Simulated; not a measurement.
Molecular dynamics of C3H9NO

The input (input.yaml):

```yaml
crystal:
  periodic: [false, false, false]
  atoms:
    - { symbol: C, position_ang: [-1.86374, -0.079079, -1.280009] }
    - { symbol: C, position_ang: [-0.497291, -0.580778, -0.799431] }
    - { symbol: O, position_ang: [-0.044503, 0.321764, 0.272499] }
    - { symbol: C, position_ang: [1.306649, -0.048836, 0.81844] }
    - { symbol: "N", position_ang: [1.71485, 0.865753, 1.839165] }
    - { symbol: H, position_ang: [-2.251213, -0.72058, -2.090511] }
    - { symbol: H, position_ang: [-1.782071, 0.953154, -1.657608] }
    - { symbol: H, position_ang: [-2.589123, -0.084985, -0.45024] }
    - { symbol: H, position_ang: [0.238092, -0.58318, -1.633014] }
    - { symbol: H, position_ang: [-0.569961, -1.622493, -0.418604] }
    - { symbol: H, position_ang: [1.251201, -1.074165, 1.231357] }
    - { symbol: H, position_ang: [2.03636, -0.036451, -0.013715] }
    - { symbol: H, position_ang: [1.152938, 0.840012, 2.691646] }
    - { symbol: H, position_ang: [1.884713, 1.820665, 1.518926] }
magnetization:
  spin_polarized: true
basis:
  gaussian: { orbitals: "6-31G" }
hamiltonian:
  xc: blyp
md:
  timestep: 3.0
  n_steps: 40
  ensemble: nve
  temperature: 3000.0
  initial_velocities: maxwell_boltzmann
  seed: 208625
```

Launched with:

```bash
$ dft run input.yaml --threads 2 --pin off --max-ram 3072MiB --backend cpu --events-out ev --progress --plain --runs-dir out
```

It starts from a relaxed structure.

Output, in part (step lines, the closing report, with atoms numbered from 0):

```
md step     0: t =     0.00 fs  T =  3000.0 K  F+E_penalty+E_count = -6789.59416212 eV  E_kin = 4.653360 eV  conserved = -6784.94080215 eV  (27 SCF iters)
md step     1: t =     3.00 fs  T =  2000.4 K  F+E_penalty+E_count = -6785.65519939 eV  E_kin = 3.102854 eV  conserved = -6782.55234494 eV  (33 SCF iters)
md step     2: t =     6.00 fs  T =  2858.2 K  F+E_penalty+E_count = -6783.52755573 eV  E_kin = 4.433343 eV  conserved = -6779.09421306 eV  (36 SCF iters)
md step     3: t =     9.00 fs  T =  2441.3 K  F+E_penalty+E_count = -6781.37721074 eV  E_kin = 3.786719 eV  conserved = -6777.59049182 eV  (112 SCF iters)
md step     4: t =    12.00 fs  T =  4220.0 K  F+E_penalty+E_count = -6779.81955784 eV  E_kin = 6.545795 eV  conserved = -6773.27376255 eV  (44 SCF iters)
md step     5: t =    15.00 fs  T =  2842.7 K  F+E_penalty+E_count = -6776.72903061 eV  E_kin = 4.409331 eV  conserved = -6772.31969977 eV  (47 SCF iters)
md step     6: t =    18.00 fs  T =  3216.2 K  F+E_penalty+E_count = -6777.73492863 eV  E_kin = 4.988720 eV  conserved = -6772.74620877 eV  (44 SCF iters)
md step     7: t =    21.00 fs  T =  3091.1 K  F+E_penalty+E_count = -6778.25842532 eV  E_kin = 4.794617 eV  conserved = -6773.46380820 eV  (45 SCF iters)
md step     8: t =    24.00 fs  T = 22948.1 K  F+E_penalty+E_count = -6768.30517306 eV  E_kin = 35.595283 eV  conserved = -6732.70989071 eV  (52 SCF iters)
md step     9: t =    27.00 fs  T = 95727.7 K  F+E_penalty+E_count = -6770.37834790 eV  E_kin = 148.485197 eV  conserved = -6621.89315068 eV  (75 SCF iters)
md step    10: t =    30.00 fs  T = 95847.3 K  F+E_penalty+E_count = -6771.02912567 eV  E_kin = 148.670602 eV  conserved = -6622.35852334 eV  (52 SCF iters)
md step    11: t =    33.00 fs  T = 96547.2 K  F+E_penalty+E_count = -6770.80887434 eV  E_kin = 149.756253 eV  conserved = -6621.05262141 eV  (264 SCF iters)
md step    12: t =    36.00 fs  T = 97437.8 K  F+E_penalty+E_count = -6770.08621342 eV  E_kin = 151.137663 eV  conserved = -6618.94855016 eV  (144 SCF iters)
md step    13: t =    39.00 fs  T = 821255.9 K  F+E_penalty+E_count = -6722.20932401 eV  E_kin = 1273.866479 eV  conserved = -5448.34284784 eV  (181 SCF iters)
md step    14: t =    42.00 fs  T = 3151432.8 K  F+E_penalty+E_count = -6759.84049196 eV  E_kin = 4888.250388 eV  conserved = -1871.59010696 eV  (76 SCF iters)
md step    15: t =    45.00 fs  T = 3149045.1 K  F+E_penalty+E_count = -6756.41481615 eV  E_kin = 4884.546730 eV  conserved = -1871.86808882 eV  (73 SCF iters)
md step    16: t =    48.00 fs  T = 3149153.9 K  F+E_penalty+E_count = -6755.93702595 eV  E_kin = 4884.715482 eV  conserved = -1871.22154736 eV  (70 SCF iters)
md step    17: t =    51.00 fs  T = 3150036.1 K  F+E_penalty+E_count = -6755.66197494 eV  E_kin = 4886.084031 eV  conserved = -1869.57794731 eV  (137 SCF iters)
md step    18: t =    54.00 fs  T = 3149712.3 K  F+E_penalty+E_count = -6754.21664223 eV  E_kin = 4885.581682 eV  conserved = -1868.63496347 eV  (98 SCF iters)
md step    19: t =    57.00 fs  T = 3148900.1 K  F+E_penalty+E_count = -6752.46607208 eV  E_kin = 4884.321873 eV  conserved = -1868.14420184 eV  (144 SCF iters)
md step    20: t =    60.00 fs  T = 3149116.1 K  F+E_penalty+E_count = -6752.93143363 eV  E_kin = 4884.656934 eV  conserved = -1868.27450269 eV  (150 SCF iters)
md step    21: t =    63.00 fs  T = 3153758.7 K  F+E_penalty+E_count = -6750.84992072 eV  E_kin = 4891.858111 eV  conserved = -1858.99181304 eV  (161 SCF iters)
md step    22: t =    66.00 fs  T = 3183864.7 K  F+E_penalty+E_count = -6743.64284012 eV  E_kin = 4938.556110 eV  conserved = -1805.08673331 eV  (162 SCF iters)
md step    23: t =    69.00 fs  T = 3224421.7 K  F+E_penalty+E_count = -6747.11368363 eV  E_kin = 5001.464947 eV  conserved = -1745.64873923 eV  (381 SCF iters)
md step    24: t =    72.00 fs  T = 3225441.5 K  F+E_penalty+E_count = -6748.54062137 eV  E_kin = 5003.046775 eV  conserved = -1745.49384953 eV  (335 SCF iters)
md step    25: t =    75.00 fs  T = 3226280.0 K  F+E_penalty+E_count = -6749.82732996 eV  E_kin = 5004.347354 eV  conserved = -1745.47997881 eV  (329 SCF iters)
md step    26: t =    78.00 fs  T = 3271334.4 K  F+E_penalty+E_count = -6735.82370207 eV  E_kin = 5074.232122 eV  conserved = -1661.59158346 eV  (246 SCF iters)
md step    27: t =    81.00 fs  T = 3445146.8 K  F+E_penalty+E_count = -6746.60207289 eV  E_kin = 5343.836042 eV  conserved = -1402.76603373 eV  (314 SCF iters)
md step    28: t =    84.00 fs  T = 3444994.6 K  F+E_penalty+E_count = -6746.14365318 eV  E_kin = 5343.600056 eV  conserved = -1402.54360032 eV  (425 SCF iters)
md step    29: t =    87.00 fs  T = 3445238.3 K  F+E_penalty+E_count = -6746.71512383 eV  E_kin = 5343.977963 eV  conserved = -1402.73716345 eV  (240 SCF iters)
md step    30: t =    90.00 fs  T = 3445115.4 K  F+E_penalty+E_count = -6746.41965337 eV  E_kin = 5343.787390 eV  conserved = -1402.63226677 eV  (274 SCF iters)
md step    31: t =    93.00 fs  T = 3445141.3 K  F+E_penalty+E_count = -6746.44776669 eV  E_kin = 5343.827558 eV  conserved = -1402.62021168 eV  (301 SCF iters)
md step    32: t =    96.00 fs  T = 3445457.5 K  F+E_penalty+E_count = -6747.02182450 eV  E_kin = 5344.317958 eV  conserved = -1402.70386991 eV  (322 SCF iters)
md step    33: t =    99.00 fs  T = 3445520.1 K  F+E_penalty+E_count = -6747.02408011 eV  E_kin = 5344.415076 eV  conserved = -1402.60900769 eV  (315 SCF iters)
md step    34: t =   102.00 fs  T = 3446097.9 K  F+E_penalty+E_count = -6748.02119296 eV  E_kin = 5345.311279 eV  conserved = -1402.70991708 eV  (318 SCF iters)
md step    35: t =   105.00 fs  T = 3446954.8 K  F+E_penalty+E_count = -6749.44773187 eV  E_kin = 5346.640462 eV  conserved = -1402.80727269 eV  (1878 SCF iters)
md step    36: t =   108.00 fs  T = 3447294.8 K  F+E_penalty+E_count = -6749.45958098 eV  E_kin = 5347.167880 eV  conserved = -1402.29170393 eV  (595 SCF iters)
md step    37: t =   111.00 fs  T = 3446932.6 K  F+E_penalty+E_count = -6748.85989818 eV  E_kin = 5346.606100 eV  conserved = -1402.25380091 eV  (426 SCF iters)
md step    38: t =   114.00 fs  T = 3446127.7 K  F+E_penalty+E_count = -6747.60639556 eV  E_kin = 5345.357541 eV  conserved = -1402.24885722 eV  (658 SCF iters)
md step    39: t =   117.00 fs  T = 3445537.2 K  F+E_penalty+E_count = -6746.51399829 eV  E_kin = 5344.441628 eV  conserved = -1402.07237316 eV  (565 SCF iters)
md step    40: t =   120.00 fs  T = 3445579.8 K  F+E_penalty+E_count = -6746.77731941 eV  E_kin = 5344.507755 eV  conserved = -1402.26956758 eV  (2457 SCF iters)
Total energy: -6746.77930126 eV, -247.9395661901 hartree
Atom 0 at     0.805857    -8.783383     8.568342 Å, force    -0.000024    -0.000014    -0.000011 eV/Å
Atom 1 at    -2.684886    -1.018707    -0.579477 Å, force    -0.116153     0.321641     0.472862 eV/Å
Atom 2 at    -2.919042    -0.370381     0.373424 Å, force     0.116148    -0.321647    -0.472862 eV/Å
Atom 3 at    11.283651    -2.867135    -3.943040 Å, force     0.046964     0.006388     0.475740 eV/Å
Atom 4 at    37.528308   -37.815808     2.292450 Å, force     0.000025     0.000014     0.000015 eV/Å
Atom 5 at     7.641677    -7.669557    -6.930923 Å, force    -0.000008    -0.000004    -0.000002 eV/Å
Atom 6 at   -33.863157   148.434320   -23.207155 Å, force    -0.000006    -0.000004    -0.000001 eV/Å
Atom 7 at    -9.360068     5.846281    11.287654 Å, force    -0.000004    -0.000003     0.000002 eV/Å
Atom 8 at    11.554469    -2.830072    -1.190427 Å, force    -0.046955    -0.006380    -0.475746 eV/Å
Atom 9 at     8.348795   -34.144962  -100.853043 Å, force    -0.000000     0.000000    -0.000001 eV/Å
Atom 10 at   -12.055420    -4.937738    42.269536 Å, force     0.000004     0.000003     0.000000 eV/Å
Atom 11 at   -40.756949    44.039725     8.715210 Å, force     0.000003     0.000002    -0.000003 eV/Å
Atom 12 at    -1.351123    -4.222562    15.333593 Å, force     0.000004     0.000002     0.000005 eV/Å
Atom 13 at  -507.446470   545.992615   -17.381265 Å, force     0.000003     0.000001     0.000002 eV/Å
Dipole moment:    -0.007132    -0.005659    -0.095762 e Å
```

All steps were run. The conserved energy changed by up to 380000 meV per atom, so the integration failed: the time step of 3 fs is too long for the fastest motions that this run met, and the later frames carry no physical meaning.

Parted: C1–C2 1.53 → 12.50 Å, C1–H6 1.10 → 16.98 Å, C1–H7 1.10 → 164.10 Å, C1–H8 1.10 → 18.02 Å, C2–H9 1.11 → 14.37 Å, C2–H10 1.11 → 106.18 Å. It ends as C + C + CO + H + H + H + H + H + H + H + H + H + N. Pairs count as bonded within 1.25 times the sum of covalent radii (0.12 Å more for H–H).

Last frame:

```xyz
14
Properties=species:S:1:pos:R:3
C 0.806 -8.783 8.568
C -2.685 -1.019 -0.580
O -2.919 -0.370 0.373
C 11.284 -2.867 -3.943
N 37.528 -37.816 2.292
H 7.642 -7.670 -6.931
H -33.863 148.434 -23.207
H -9.360 5.846 11.288
H 11.555 -2.830 -1.190
H 8.349 -34.145 -100.853
H -12.055 -4.938 42.270
H -40.757 44.040 8.715
H -1.351 -4.223 15.334
H -507.447 545.993 -17.381
```

Run time: 9.6 min on 2 threads of Arm Neoverse N1, on a shared host, peak memory 0.16 GiB.
